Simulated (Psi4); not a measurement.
# C5H10 (1-pentene) at CAM-B3LYP/6-31G(d) (spherical functions)

What is the energy change on altering one bond length of C5H10 (1-pentene) at CAM-B3LYP/6-31G* (spherical functions)? 

The results are computed with Psi4 1.11.

2 further runs of the same task are left out: 2 that didn't finish.

## 1. The molecule

C5H10 has 15 atoms, charge 0, and is taken as a singlet. As SMILES, `C=CCCC`. Geometry: relaxed at PBE0-D4/def2-TZVP. This is one conformer, not always the lowest.

Bond lengths: C1–C2 1.326 Å, C2–C3 1.492 Å, C3–C4 1.529 Å, C4–C5 1.519 Å, C1–H6 1.084 Å, C1–H7 1.086 Å, C2–H8 1.090 Å, C3–H9 1.097 Å, C3–H10 1.095 Å, C4–H11 1.095 Å, C4–H12 1.096 Å, C5–H13 1.094 Å, C5–H14 1.092 Å, C5–H15 1.092 Å. Some angles: C1–C2–C3 125.5°, C2–C3–C4 113.0°, C3–C4–C5 113.2°, C1–C2–H8 118.8°, C3–C2–H8 115.7°, C2–C1–H6 121.7°, C2–C1–H7 121.3°, C2–C3–H9 108.9°, C2–C3–H10 109.6°, C4–C3–H9 108.6°.

## 2. Energy and forces at CAM-B3LYP/6-31G(d) (spherical functions)

The input, job.inp:

```
memory 1600 MB

molecule {
  C
  C 1 1.325553
  C 2 1.492027 1 125.47716
  C 3 1.52928 2 113.01307 1 -119.8272
  C 4 1.518528 3 113.18954 2 65.65208
  H 1 1.083901 2 121.70444 3 179.91872
  H 1 1.086003 6 116.9802 2 -179.72957
  H 2 1.089913 1 118.80847 6 0.58626
  H 3 1.096745 2 108.88402 8 -61.27557
  H 3 1.095479 9 106.79334 2 118.23542
  H 4 1.094605 5 109.73623 3 -121.66922
  H 4 1.096119 11 106.13756 3 -117.16711
  H 5 1.093913 4 110.92142 11 -61.46489
  H 5 1.092458 13 107.38149 4 121.77006
  H 5 1.092318 14 108.00929 13 -115.95771
  symmetry c1
  no_reorient
  no_com
}

set basis 6-31G*
set puream true
set e_convergence 1e-09
set d_convergence 1e-08
set scf_type pk
set dft_radial_points 99
set dft_spherical_points 590

e, wfn = gradient('cam-b3lyp', return_wfn=True)
oeprop(wfn, 'MULLIKEN_CHARGES', 'QUADRUPOLE', 'LOWDIN_CHARGES')
print_variables()
```

On the command line:

```console
psi4 job.inp job.out -n 1
```

job.out (excerpt; [...] marks lines left out):

```text
[...]
  Running in c1 symmetry.
[...]
  Nuclear repulsion =  174.111517287445650
[...]
  Multiplicity = 1
[...]
  Nalpha       = 20
  Nbeta        = 20
[...]
    Number of basis functions: 90
[...]
   @RKS iter   1:  -196.12219183462585   -5.87942e-01   7.79328e-03 ADIIS/DIIS
[...]
   @RKS iter  11:  -196.39924766339274   -2.11742e-11   9.75448e-09 DIIS
[...]
  @RKS Final Energy:  -196.39924766339274
   => Energetics <=
    Nuclear Repulsion Energy =            174.1115172874456505
    One-Electron Energy =                -607.3809573189688535
    Two-Electron Energy =                 258.9391181032966074
    DFT Exchange-Correlation Energy =     -22.0689257351661077
    Empirical Dispersion Energy =           0.0000000000000000
    VV10 Nonlocal Energy =                  0.0000000000000000
    Total Energy =                       -196.3992476633927424
[...]
  -Total Gradient:
     Atom            X                  Y                   Z
    ------   -----------------  -----------------  -----------------
       1       -0.000028733276     0.000139283883     0.001923374060
       2        0.000028380696    -0.003813305092     0.000457788158
       3       -0.002215070796     0.002382397654    -0.001185257322
       4       -0.000747202051     0.000169901000    -0.002688727284
       5        0.002585020622     0.000130579497     0.001150335851
       6       -0.000015333747    -0.000785523201     0.001173965694
       7       -0.000067807064     0.000528471629     0.000983877091
       8       -0.000067601250    -0.000709410398    -0.000632260341
       9       -0.001056521092     0.000444917948    -0.000647238040
      10       -0.000139969089     0.001075131975     0.000427073921
      11        0.000050004608     0.000914234779    -0.000859109672
      12        0.000169134942    -0.000914752394    -0.000741270337
[...]
 Multipole Moments:
 ------------------------------------------------------------------------------------
     Multipole            Electronic (a.u.)      Nuclear  (a.u.)        Total (a.u.)
 ------------------------------------------------------------------------------------
 L = 1.  Multiply by 2.5417464519 to convert [e a0] to [Debye]
 Dipole X            :          2.0086323           -2.0035898            0.0050426
 Dipole Y            :          1.1653666           -1.1903722           -0.0250056
 Dipole Z            :         -0.7779392            0.9027355            0.1247963
 Magnitude           :                                                    0.1273767
 L = 2.  Multiply by 1.3450342976 to convert [e a0^2] to [Debye ang]
 Quadrupole XX       :       -202.7172171          176.8133449          -25.9038723
 Quadrupole XY       :        -68.7203166           68.6117010           -0.1086156
[...]
  Mulliken Charges: (a.u.)
   Center  Symbol    Alpha    Beta     Spin     Total
       1     C     3.17158  3.17158  0.00000 -0.34317
       2     C     3.02106  3.02106  0.00000 -0.04212
       3     C     3.14790  3.14790  0.00000 -0.29581
       4     C     3.12677  3.12677  0.00000 -0.25355
       5     C     3.21994  3.21994  0.00000 -0.43989
       6     H     0.43108  0.43108  0.00000  0.13784
       7     H     0.43280  0.43280  0.00000  0.13439
       8     H     0.43776  0.43776  0.00000  0.12448
       9     H     0.42895  0.42895  0.00000  0.14209
      10     H     0.43234  0.43234  0.00000  0.13531
      11     H     0.43285  0.43285  0.00000  0.13429
[...]
```

Wall time 2.1 min (1 thread of Intel Xeon at 2.50GHz (Skylake/Cascade Lake), shared host); peak memory 1.1 GiB.

## 3. The distorted shape, same level

The input, job.inp:

```
memory 1.6 GB

molecule system {
  C
  C 1 r2
  C 2 r3 1 a3
  C 3 r4 2 a4 1 d4
  C 4 r5 3 a5 2 d5
  H 1 r6 2 a6 3 d6
  H 1 r7 6 a7 2 d7
  H 2 r8 3 a8 4 d8
  H 3 r9 2 a9 8 d9
  H 3 r10 9 a10 2 d10
  H 4 r11 5 a11 3 d11
  H 4 r12 11 a12 3 d12
  H 5 r13 4 a13 11 d13
  H 5 r14 13 a14 4 d14
  H 5 r15 14 a15 13 d15

  r2 = 1.5244
  r3 = 1.492027
  a3 = 125.47716
  r4 = 1.52928
  a4 = 113.01307
  d4 = -119.82719
  r5 = 1.518528
  a5 = 113.18954
  d5 = 65.65208
  r6 = 1.083901
  a6 = 121.70445
  d6 = 179.91872
  r7 = 1.086003
  a7 = 116.9802
  d7 = -179.72956
  r8 = 1.089913
  a8 = 115.7113
  d8 = 59.5236
  r9 = 1.096745
  a9 = 108.88402
  d9 = -61.27557
  r10 = 1.095479
  a10 = 106.79334
  d10 = 118.23542
  r11 = 1.094605
  a11 = 109.73623
  d11 = -121.66922
  r12 = 1.096119
  a12 = 106.13756
  d12 = -117.16711
  r13 = 1.093913
  a13 = 110.92142
  d13 = -61.46489
  r14 = 1.092458
  a14 = 107.38149
  d14 = 121.77006
  r15 = 1.092318
  a15 = 108.00929
  d15 = -115.95771
  symmetry c1
}

set basis 6-31G*
set puream true
set e_convergence 1e-09
set d_convergence 1e-08
set scf_type pk
set dft_radial_points 99
set dft_spherical_points 590

result, w = gradient("cam-b3lyp", return_wfn=True)
oeprop(w, "LOWDIN_CHARGES", "WIBERG_LOWDIN_INDICES", "MULLIKEN_CHARGES")
print_variables()
```

On the command line:

```console
psi4 job.inp job.out -n 1
```

job.out (excerpt; [...] marks lines left out):

```text
[...]
  Running in c1 symmetry.
[...]
  Nuclear repulsion =  170.407525731196586
[...]
  Multiplicity = 1
[...]
  Nalpha       = 20
  Nbeta        = 20
[...]
    Number of basis functions: 90
[...]
   @RKS iter   1:  -196.12106376761551   -8.41872e-01   7.32270e-03 ADIIS/DIIS
[...]
   @RKS iter  12:  -196.36692227201436   -1.98952e-12   7.84508e-09 DIIS
[...]
    Orbital Energies [Eh]
    ---------------------
    Doubly Occupied:
       1A    -10.275569     2A    -10.261403     3A    -10.248983
       4A    -10.245567     5A    -10.230479     6A     -0.881933
       7A     -0.806149     8A     -0.745099     9A     -0.670837
      10A     -0.625143    11A     -0.520595    12A     -0.517356
      13A     -0.499985    14A     -0.463120    15A     -0.442905
      16A     -0.419918    17A     -0.406196    18A     -0.389798
      19A     -0.387607    20A     -0.280145
[...]
  @RKS Final Energy:  -196.36692227201436
   => Energetics <=
    Nuclear Repulsion Energy =            170.4075257311965856
    One-Electron Energy =                -599.9790699877981979
    Two-Electron Energy =                 255.1850290390929956
    DFT Exchange-Correlation Energy =     -21.9804070545057542
    Empirical Dispersion Energy =           0.0000000000000000
    VV10 Nonlocal Energy =                  0.0000000000000000
    Total Energy =                       -196.3669222720143637
[...]
  -Total Gradient:
     Atom            X                  Y                   Z
    ------   -----------------  -----------------  -----------------
       1        0.000391340889     0.000796528213    -0.138487725656
       2       -0.000534366748    -0.002100227905     0.138598197667
       3       -0.002185540457     0.002523151096     0.006549648679
       4        0.000428881623    -0.000525213112    -0.002935319938
       5        0.002795607974     0.000031229904     0.001273982928
       6       -0.000077866855    -0.002045684357    -0.004058129039
       7       -0.000112537205     0.001355301173    -0.004378326004
       8        0.000028533420    -0.001588982738     0.005176536166
       9       -0.001427475945    -0.000145049309    -0.000615203547
      10       -0.000198408988     0.001087864407    -0.000150073796
      11       -0.000344976040     0.000919638594    -0.000736944346
      12        0.000164964300    -0.000917228067    -0.000782565376
[...]
```

Run time: 2.3 min. Hardware: 1 thread of Intel Xeon at 2.50GHz (Skylake/Cascade Lake), shared host; peak memory 1.1 GiB.

## 4. Outcome

At CAM-B3LYP/6-31G* (spherical functions):

| quantity | value |
| --- | --- |
| first shape: total energy | -196.39925 Eh |
| first shape: dipole moment | 0.32 D |
| first shape: HOMO energy | -8.40 eV |
| first shape: LUMO energy | 2.21 eV |
| first shape: HOMO–LUMO gap | 10.61 eV |
| first shape: largest force on an atom | 0.198 eV/Å |
| distorted shape: total energy | -196.36692 Eh |
| distorted shape: dipole moment | 0.44 D |
| distorted shape: HOMO energy | -7.62 eV |
| distorted shape: LUMO energy | 1.15 eV |
| distorted shape: HOMO–LUMO gap | 8.78 eV |
| distorted shape: largest force on an atom | 7.128 eV/Å |
| energy change with the C1–C2 bond stretched from 1.326 to 1.524 Å | 0.880 eV |

In words: With the C1–C2 bond stretched from 1.326 to 1.524 Å the energy rises by 0.88 eV (20.3 kcal/mol). The first shape isn't relaxed at this level, so the change isn't measured from a minimum. Mulliken charges (distorted shape) run from -0.44 on C5 to +0.16 on H14.
